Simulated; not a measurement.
Input:
A basis named .json is the Basis Set Exchange file of that set.

Input:
```yaml
crystal:
  periodic: [false, false, false]
  atoms:
    - {symbol: S, position_ang: [-0.00000000, -0.00000000, -0.07925565]}
    - {symbol: H, position_ang: [0.00000000, 0.00000000, 1.26809037]}
basis:
  gaussian:
    orbitals: def2-TZVPPD.json
magnetization: {spin_polarized: true, initial_magnetization: 1}
correlation: {method: ccsd_t, electrons: outside_noble_gas}
```

Which total energy does the run end on?

-398.28353 Eh (CCSD(T)/def2-TZVPPD). The basis has 68 functions.
